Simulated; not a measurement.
**Nudged elastic band run: BClFH2**

Input:

```yaml
crystal:
  periodic: [false, false, false]
  atoms:
    - { symbol: B, position_ang: [0.0, -3.2e-05, -0.027301] }
    - { symbol: Cl, position_ang: [0.0, 2.1e-05, 1.725459] }
    - { symbol: H, position_ang: [1.061726, 9.0e-06, -0.586171] }
    - { symbol: H, position_ang: [-1.061726, 9.0e-06, -0.586171] }
    - { symbol: F, position_ang: [0.0, -7.0e-06, 4.304185] }
magnetization:
  spin_polarized: true
  initial_magnetization: 1
basis:
  gaussian: { orbitals: def2-SVP }
hamiltonian:
  xc: b3lyp
  dispersion: d4
neb:
  order_check: false
  images: 7
  f_tol: 0.05
  max_iterations: 60
  final_atoms:
    - { symbol: B, position_ang: [0.09377534, -0.00127509, 0.2744861] }
    - { symbol: Cl, position_ang: [1.03273728, 0.00219373, 1.7534007] }
    - { symbol: H, position_ang: [0.71387267, -4.32e-06, -0.75193159] }
    - { symbol: H, position_ang: [-1.09816563, -2.355e-05, 0.36888836] }
    - { symbol: F, position_ang: [-0.74221966, -0.00089077, 3.18515743] }
  initial_path:
    images:
      - { positions_ang: [[0.0, -3.2e-05, -0.027301], [0.0, 2.1e-05, 1.725459], [1.061726, 9.0e-06, -0.586171], [-1.061726, 9.0e-06, -0.586171], [0.0, -7.0e-06, 4.304185]] }
      - { positions_ang: [[0.0, -2.409e-05, -0.0204757], [0.0, 1.586e-05, 1.8215943], [1.0539195, 6.6e-06, -0.5883782], [-1.0539195, 6.6e-06, -0.5883782], [0.0, -4.97e-06, 4.2056388]] }
      - { positions_ang: [[0.0, -1.618e-05, -0.0136504], [0.0, 1.072e-05, 1.9177296], [1.046113, 4.21e-06, -0.5905854], [-1.046113, 4.21e-06, -0.5905854], [0.0, -2.94e-06, 4.1070926]] }
      - { positions_ang: [[0.0, -8.27e-06, -0.0068251], [0.0, 5.57e-06, 2.0138649], [1.0383065, 1.81e-06, -0.5927926], [-1.0383065, 1.81e-06, -0.5927926], [0.0, -9.2e-07, 4.0085464]] }
      - { positions_ang: [[0.0, -3.6e-07, 2.0e-07], [0.0, 4.3e-07, 2.1100002], [1.0305, -5.9e-07, -0.5949998], [-1.0305, -5.9e-07, -0.5949998], [0.0, 1.11e-06, 3.9100002]] }
      - { positions_ang: [[0.02344383, -0.00031905, 0.06862168], [0.25818432, 0.00054876, 2.02085033], [0.95134317, -1.52e-06, -0.63423275], [-1.04741641, -6.33e-06, -0.35402776], [-0.18555492, -0.00022186, 3.72878951]] }
      - { positions_ang: [[0.04688767, -0.00063773, 0.13724315], [0.51636864, 0.00109708, 1.93170045], [0.87218634, -2.45e-06, -0.6734657], [-1.06433281, -1.207e-05, -0.11305572], [-0.37110983, -0.00044483, 3.54757881]] }
      - { positions_ang: [[0.0703315, -0.00095641, 0.20586463], [0.77455296, 0.00164541, 1.84255058], [0.7930295, -3.38e-06, -0.71269864], [-1.08124922, -1.781e-05, 0.12791632], [-0.55666475, -0.0006678, 3.36636812]] }
      - { positions_ang: [[0.09377534, -0.00127509, 0.2744861], [1.03273728, 0.00219373, 1.7534007], [0.71387267, -4.32e-06, -0.75193159], [-1.09816563, -2.355e-05, 0.36888836], [-0.74221966, -0.00089077, 3.18515743]] }
```

Launched with:

```bash
$ dft run input.yaml --threads 1 --pin off --max-ram 2048MiB --backend cpu --events-out ev --progress --plain --runs-dir out
```

Output, in part (warnings, iteration lines, the closing report on the highest movable image, with atoms numbered from 0):

```
NEB end point (image 0): max|allowed force component| = 8.800e-3 eV/Å (the criterion of neb.relax_end_points is 1.000e-2)
NEB end point (image 8): max|allowed force component| = 2.461e-2 eV/Å (the criterion of neb.relax_end_points is 1.000e-2)
NEB iter   1: max|band force component| = 5.611e0 eV/Å  barrier→ = 1.4775 eV  barrier← = 1.8684 eV  Δτ_max = 0.1996 Å  (948 SCF iters)
NEB iter   2: max|band force component| = 4.870e0 eV/Å  barrier→ = 0.8738 eV  barrier← = 1.2647 eV  Δτ_max = 0.2000 Å  (353 SCF iters)
NEB iter   3: max|band force component| = 1.692e0 eV/Å  barrier→ = 0.2030 eV  barrier← = 0.5939 eV  Δτ_max = 0.1898 Å  (358 SCF iters)
NEB iter   4: max|band force component| = 1.827e0 eV/Å  barrier→ = 0.0000 eV  barrier← = 0.3909 eV  Δτ_max = 0.1010 Å  (396 SCF iters)
NEB iter   5: max|band force component| = 8.982e-1 eV/Å  barrier→ = 0.0000 eV  barrier← = 0.3909 eV  Δτ_max = 0.0640 Å  (355 SCF iters)
NEB iter   6: max|band force component| = 3.987e-1 eV/Å  barrier→ = -0.0442 eV  barrier← = 0.3467 eV  CI = image 1  Δτ_max = 0.0802 Å  (365 SCF iters)
NEB iter   7: max|band force component| = 2.627e-1 eV/Å  barrier→ = -0.0172 eV  barrier← = 0.3737 eV  CI = image 1  Δτ_max = 0.0521 Å  (388 SCF iters)
NEB iter   8: max|band force component| = 1.982e-1 eV/Å  barrier→ = -0.0069 eV  barrier← = 0.3840 eV  CI = image 1  Δτ_max = 0.0334 Å  (380 SCF iters)
NEB iter   9: max|band force component| = 1.723e-1 eV/Å  barrier→ = -0.0068 eV  barrier← = 0.3841 eV  CI = image 1  Δτ_max = 0.1033 Å  (386 SCF iters)
NEB iter  10: max|band force component| = 2.268e-1 eV/Å  barrier→ = -0.0287 eV  barrier← = 0.3622 eV  CI = image 1  Δτ_max = 0.1714 Å  (365 SCF iters)
NEB iter  11: max|band force component| = 3.382e-1 eV/Å  barrier→ = -0.0255 eV  barrier← = 0.3654 eV  CI = image 1  Δτ_max = 0.1948 Å  (320 SCF iters)
NEB iter  12: max|band force component| = 2.222e0 eV/Å  barrier→ = 0.1731 eV  barrier← = 0.5639 eV  CI = image 1  Δτ_max = 0.1031 Å  (399 SCF iters)
NEB iter  13: max|band force component| = 1.469e0 eV/Å  barrier→ = 0.0024 eV  barrier← = 0.3933 eV  CI = image 1  Δτ_max = 0.2000 Å  (378 SCF iters)
NEB iter  14: max|band force component| = 5.925e-1 eV/Å  barrier→ = -0.1947 eV  barrier← = 0.1961 eV  CI = image 1  Δτ_max = 0.0527 Å  (321 SCF iters)
NEB iter  15: max|band force component| = 2.539e-1 eV/Å  barrier→ = -0.1886 eV  barrier← = 0.2023 eV  CI = image 1  Δτ_max = 0.0265 Å  (306 SCF iters)
NEB iter  16: max|band force component| = 2.007e-1 eV/Å  barrier→ = -0.1792 eV  barrier← = 0.2117 eV  CI = image 1  Δτ_max = 0.0265 Å  (309 SCF iters)
NEB iter  17: max|band force component| = 1.961e-1 eV/Å  barrier→ = -0.1681 eV  barrier← = 0.2227 eV  CI = image 1  Δτ_max = 0.0519 Å  (319 SCF iters)
NEB iter  18: max|band force component| = 1.896e-1 eV/Å  barrier→ = -0.1503 eV  barrier← = 0.2406 eV  CI = image 1  Δτ_max = 0.0789 Å  (319 SCF iters)
NEB iter  19: max|band force component| = 2.085e-1 eV/Å  barrier→ = -0.1260 eV  barrier← = 0.2649 eV  CI = image 1  Δτ_max = 0.0681 Å  (313 SCF iters)
NEB iter  20: max|band force component| = 7.504e-1 eV/Å  barrier→ = -0.0943 eV  barrier← = 0.2966 eV  CI = image 1  Δτ_max = 0.0346 Å  (332 SCF iters)
NEB iter  21: max|band force component| = 3.613e-1 eV/Å  barrier→ = -0.0940 eV  barrier← = 0.2969 eV  CI = image 1  Δτ_max = 0.0689 Å  (341 SCF iters)
NEB iter  22: max|band force component| = 1.561e-1 eV/Å  barrier→ = -0.0947 eV  barrier← = 0.2962 eV  CI = image 1  Δτ_max = 0.0653 Å  (319 SCF iters)
NEB iter  23: max|band force component| = 1.848e-1 eV/Å  barrier→ = -0.0649 eV  barrier← = 0.3260 eV  CI = image 1  Δτ_max = 0.0324 Å  (353 SCF iters)
NEB iter  24: max|band force component| = 1.695e-1 eV/Å  barrier→ = -0.0550 eV  barrier← = 0.3359 eV  CI = image 1  Δτ_max = 0.0632 Å  (329 SCF iters)
NEB iter  25: max|band force component| = 1.478e-1 eV/Å  barrier→ = -0.0338 eV  barrier← = 0.3570 eV  CI = image 1  Δτ_max = 0.0649 Å  (365 SCF iters)
NEB iter  26: max|band force component| = 1.036e-1 eV/Å  barrier→ = -0.0139 eV  barrier← = 0.3770 eV  CI = image 1  Δτ_max = 0.1282 Å  (411 SCF iters)
NEB iter  27: max|band force component| = 3.632e-1 eV/Å  barrier→ = -0.0321 eV  barrier← = 0.3588 eV  CI = image 1  Δτ_max = 0.0647 Å  (335 SCF iters)
NEB iter  28: max|band force component| = 6.979e-1 eV/Å  barrier→ = -0.0400 eV  barrier← = 0.3509 eV  CI = image 1  Δτ_max = 0.0325 Å  (359 SCF iters)
NEB iter  29: max|band force component| = 2.888e-1 eV/Å  barrier→ = -0.0373 eV  barrier← = 0.3536 eV  CI = image 1  Δτ_max = 0.0654 Å  (389 SCF iters)
NEB iter  30: max|band force component| = 1.495e-1 eV/Å  barrier→ = -0.0225 eV  barrier← = 0.3684 eV  CI = image 1  Δτ_max = 0.0691 Å  (348 SCF iters)
NEB iter  31: max|band force component| = 1.089e-1 eV/Å  barrier→ = -0.0065 eV  barrier← = 0.3844 eV  CI = image 1  Δτ_max = 0.0345 Å  (427 SCF iters)
NEB iter  32: max|band force component| = 7.650e-2 eV/Å  barrier→ = -0.0055 eV  barrier← = 0.3854 eV  CI = image 1  Δτ_max = 0.0345 Å  (341 SCF iters)
NEB iter  33: max|band force component| = 6.344e-2 eV/Å  barrier→ = -0.0026 eV  barrier← = 0.3883 eV  CI = image 1  Δτ_max = 0.0165 Å  (370 SCF iters)
NEB iter  34: max|band force component| = 6.381e-2 eV/Å  barrier→ = -0.0009 eV  barrier← = 0.3900 eV  CI = image 1  Δτ_max = 0.0194 Å  (380 SCF iters)
NEB iter  35: max|band force component| = 9.457e-2 eV/Å  barrier→ = 0.0001 eV  barrier← = 0.3910 eV  CI = image 1  Δτ_max = 0.0097 Å  (396 SCF iters)
NEB iter  36: max|band force component| = 1.075e-1 eV/Å  barrier→ = -0.0006 eV  barrier← = 0.3903 eV  CI = image 1  Δτ_max = 0.0049 Å  (393 SCF iters)
NEB iter  37: max|band force component| = 4.504e-2 eV/Å  barrier→ = -0.0008 eV  barrier← = 0.3901 eV  CI = image 1  Δτ_max = 0.0000 Å  (944 SCF iters)
Total energy: -15939.49560553 eV, -585.7656593252 hartree
Atom 0 at    -0.001284     0.001575    -0.028046 Å, force    -0.042963    -0.022182     0.007620 eV/Å
Atom 1 at     0.022357    -0.016714     1.724794 Å, force     0.057770    -0.001068    -0.010114 eV/Å
Atom 2 at     1.055486     0.016825    -0.595727 Å, force     0.005359     0.009613     0.001548 eV/Å
Atom 3 at    -1.067948    -0.010290    -0.577086 Å, force     0.002905     0.010577     0.004497 eV/Å
Atom 4 at    -0.008611     0.008605     4.306066 Å, force    -0.023072     0.003061    -0.003552 eV/Å
Dipole moment:    -0.000285     0.001371    -0.219490 e Å
```

The forces met the threshold. The highest image is an end point: on this band no image between the ends rises above it. A vibrational analysis next to that end finds imaginary modes (184i, 80i cm⁻¹), so it isn't a minimum.

Final band:

| image | path coordinate (Å) | energy (kcal/mol) |
| --- | --- | --- |
| 0 | 0.00 | 0.0 |
| 1 | 0.03 | 0.0 |
| 2 | 0.32 | -1.4 |
| 3 | 0.61 | -3.2 |
| 4 | 0.91 | -4.9 |
| 5 | 1.20 | -6.4 |
| 6 | 1.49 | -7.6 |
| 7 | 1.78 | -8.6 |
| 8 | 2.07 | -9.0 |

The run took 9.1 min on 1 thread of Arm Neoverse V2, on a shared host, peak memory 0.14 GiB.
